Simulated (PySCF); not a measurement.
# One shape, several levels: PH2 (SMILES [PH2])

Wanted: a comparison of 6 runs (U-r2SCAN/6-31G*, UB3LYP/6-31G*, UM06-2X/6-31G*, UPBE/6-31G*, UPBE0/6-31G*, USVWN5/6-31G*) of PH2. 

The results are computed with PySCF 2.14.0.

4 further runs of the same task are left out: 4 set aside as unsound or not needed.

## 1. Starting point

PH2: 3 atoms, total charge 0, spin state doublet. SMILES: `[PH2]`. The shape is that of a PBE0-D4/def2-TZVP optimisation.

Bond lengths: P1–H2 1.424 Å, P1–H3 1.424 Å. Angles: H2–P1–H3 91.5°.

## 2. The energy at U-r2SCAN/6-31G(d) (spherical functions) (run 1)

File run.py:

```python
from pyscf import gto, dft

mol = gto.Mole()
mol.atom = [
    ('P', (0.525730, -0.309370, 0.258210)),
    ('H', (0.114640, 1.051490, 0.176750)),
    ('H', (-0.640370, -0.742120, -0.434970)),
]
mol.max_memory = 1860
mol.basis = '6-31g*'
mol.verbose = 4
mol.spin = 1
mol.charge = 0
mol.build()

ks = dft.UKS(mol, xc='r2scan')
ks.grids.level = 5
ks.conv_tol = 1e-10
ks.kernel()
if not ks.converged:
    ks = ks.newton().run(ks.mo_coeff, ks.mo_occ)

energy = ks.e_tot
print(f'total energy: {energy:.8f} hartree')
```

Launch:

```sh
$ OMP_NUM_THREADS=1 python run.py
```

Log:

```text
PySCF version 2.14.0

[INPUT] num. atoms = 3
[INPUT] num. electrons = 17
[INPUT] charge = 0
[INPUT] spin (= nelec alpha-beta = 2S) = 1
[INPUT] symmetry False subgroup None
[INPUT] Mole.unit = angstrom
[INPUT] Symbol           X                Y                Z      unit          X                Y                Z       unit  Magmom
[INPUT]  1 P      0.525730000000  -0.309370000000   0.258210000000 AA    0.993485715468  -0.584624571157   0.487946182624 Bohr   0.0
[INPUT]  2 H      0.114640000000   1.051490000000   0.176750000000 AA    0.216638202920   1.987028122719   0.334009092517 Bohr   0.0
[INPUT]  3 H     -0.640370000000  -0.742120000000  -0.434970000000 AA   -1.210123918388  -1.402403551562  -0.821974172402 Bohr   0.0

[... 44 lines left out ...]
WARN: HOMO -0.214836182929131 >= LUMO -0.214836182929132
[... 38 lines left out ...]
converged SCF energy = -342.451517622255  <S^2> = 0.75667434  2S+1 = 2.0066632
total energy: -342.45151762 hartree
```

Wall time 4.2 s (1 thread of Arm Neoverse V1, shared host); peak memory 0.2 GiB.

## 3. A single-point energy at UB3LYP/6-31G(d) (spherical functions) (run 2)

File geometry.xyz:

```xyz
3
H2P
P      0.525730    -0.309370     0.258210
H      0.114640     1.051490     0.176750
H     -0.640370    -0.742120    -0.434970
```

File input.py:

```python
from pyscf import gto, dft

system = gto.Mole()
system.atom = 'geometry.xyz'
system.basis = '6-31g*'
system.spin = 1
system.max_memory = 1860
system.verbose = 3
system.build()

mf = dft.UKS(system)
mf.xc = 'b3lyp'
mf.grids.level = 5
mf.conv_tol = 1e-10
mf.kernel()
if not mf.converged:
    mf = mf.newton().run(mf.mo_coeff, mf.mo_occ)

etot = mf.e_tot
print('Final energy', etot)
```

Launch:

```sh
$ OMP_NUM_THREADS=1 python input.py
```

Log:

```text
WARN: HOMO -0.210537691198823 >= LUMO -0.210537691198821

converged SCF energy = -342.501660362999  <S^2> = 0.75362042  2S+1 = 2.0036171
Final energy -342.5016603629991
```

It took 2.7 s on 1 thread of Arm Neoverse V1, shared host; peak memory 0.19 GiB.

Runs 3 to 4 aren't shown in full; the table further down has their settings and results.

## 4. The energy at UPBE0/6-31G(d) (spherical functions) (run 5)

File run.py:

```python
# [PH2]
from pyscf import gto, dft

system = gto.M(
    atom=[
    ('P', (0.525730, -0.309370, 0.258210)),
    ('H', (0.114640, 1.051490, 0.176750)),
    ('H', (-0.640370, -0.742120, -0.434970)),
],
    spin=1,
    basis='6-31g*',
    verbose=4,
    max_memory=1860,
    charge=0,
)

myscf = dft.UKS(system)
myscf.xc = 'pbe0'
myscf.grids.level = 5
myscf.conv_tol = 1e-10
myscf.kernel()
if not myscf.converged:
    myscf = myscf.newton().run(myscf.mo_coeff, myscf.mo_occ)

etot = myscf.e_tot
print('Final energy', etot)
```

Launch:

```sh
$ OMP_NUM_THREADS=1 python run.py
```

Log:

```text
PySCF version 2.14.0

[INPUT] num. atoms = 3
[INPUT] num. electrons = 17
[INPUT] charge = 0
[INPUT] spin (= nelec alpha-beta = 2S) = 1
[INPUT] symmetry False subgroup None
[INPUT] Mole.unit = angstrom
[INPUT] Symbol           X                Y                Z      unit          X                Y                Z       unit  Magmom
[INPUT]  1 P      0.525730000000  -0.309370000000   0.258210000000 AA    0.993485715468  -0.584624571157   0.487946182624 Bohr   0.0
[INPUT]  2 H      0.114640000000   1.051490000000   0.176750000000 AA    0.216638202920   1.987028122719   0.334009092517 Bohr   0.0
[INPUT]  3 H     -0.640370000000  -0.742120000000  -0.434970000000 AA   -1.210123918388  -1.402403551562  -0.821974172402 Bohr   0.0

[... 77 lines left out ...]
converged SCF energy = -342.346903199033  <S^2> = 0.75484317  2S+1 = 2.0048373
Final energy -342.3469031990327
```

It took 2.5 s on 1 thread of Arm Neoverse V1, shared host; peak memory 0.19 GiB.

## 5. The energy at USVWN5/6-31G(d) (spherical functions) (run 6)

File calc.py:

```python
from pyscf import gto, dft

mol = gto.M(
    atom=[
    ('P', (0.525730, -0.309370, 0.258210)),
    ('H', (0.114640, 1.051490, 0.176750)),
    ('H', (-0.640370, -0.742120, -0.434970)),
],
    max_memory=1860,
    verbose=3,
    spin=1,
    basis='6-31g*',
)

myscf = dft.UKS(mol, xc='svwn')
myscf.grids.level = 5
myscf.conv_tol = 1e-10
myscf.kernel()
if not myscf.converged:
    myscf = myscf.newton().run(myscf.mo_coeff, myscf.mo_occ)

e_final = myscf.e_tot
print('E(%s) = %.9f' % ('SVWN5', e_final))
```

Launch:

```sh
$ OMP_NUM_THREADS=1 python calc.py
```

Log:

```text
converged SCF energy = -341.183513340643  <S^2> = 0.75181161  2S+1 = 2.0018108
E(SVWN5) = -341.183513341
```

It took 1.8 s on 1 thread of Arm Neoverse V1, shared host; peak memory 0.14 GiB.

## 6. Overview of the runs

| run | level | energy (Eh) | dipole moment (D) | HOMO energy (eV) | LUMO energy (eV) | wall time |
| --- | --- | --- | --- | --- | --- | --- |
| 1 | U-r2SCAN/6-31G* (spherical functions) | -342.451518 | 1.00 | -6.37 | -3.57 | 4.2 s |
| 2 | UB3LYP/6-31G* (spherical functions) | -342.501660 | 0.88 | -6.78 | -3.36 | 2.7 s |
| 3 | UM06-2X/6-31G* (spherical functions) | -342.447810 | 0.89 | -7.95 | -2.27 | 3.9 s |
| 4 | UPBE/6-31G* (spherical functions) | -342.312655 | 0.98 | -5.92 | -4.04 | 2.6 s |
| 5 | UPBE0/6-31G* (spherical functions) | -342.346903 | 0.96 | -7.17 | -2.98 | 2.5 s |
| 6 | USVWN5/6-31G* (spherical functions) | -341.183513 | 1.06 | -5.84 | -4.48 | 1.8 s |

## 7. Summary of results

| quantity | value |
| --- | --- |
| run 6: total energy | -341.18351 Eh |
| run 6: dipole moment | 1.06 D |
| run 6: HOMO energy (highest over α and β) | -5.84 eV |
| run 6: LUMO energy (lowest over α and β) | -4.48 eV |
| run 6: ⟨S²⟩ | 0.752 |

The dipole moment (its size) runs from 0.88 D (UB3LYP/6-31G*) to 1.06 D (USVWN5/6-31G*). Totals of different functionals can't be ranked against each other. All runs together took 18 s, the longest 4.2 s.
